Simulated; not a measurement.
The input, for the program:

```yaml
crystal:
  periodic: [false, false, false]
  atoms:
    - {symbol: B, position_ang: [0.000000, -0.588771, 1.527430]}
    - {symbol: S, position_ang: [0.000000, 0.408039, 0.077250]}
    - {symbol: O, position_ang: [0.000000, -0.419926, -1.186924]}
basis:
  gaussian: {orbitals: cc-pVDZ}
total_charge: 1
magnetization: {spin_polarized: false, initial_magnetization: 2}
correlation: {active_space: {window: {electrons: 4, orbitals: 4}, states: [{multiplicity: 3, weights: [1, 1]}], root: 5}}
```

```sh
$ dft run in.yaml --threads 1 --pin off --events-out ev --progress --plain --max-ram 2393MiB
```

Q: How does this run end?

A: Refused. The input was made wrong on purpose (root beyond the states), so the run isn't a sound calculation of what was asked.
```
Error: the active space averages no state 5, counted from zero
```

Timing: the run behind this (3 atoms in its input) lasted 0.03 s of wall time on one thread of Intel Xeon at 2.5 GHz. The host was shared with other jobs. The program was a development build.
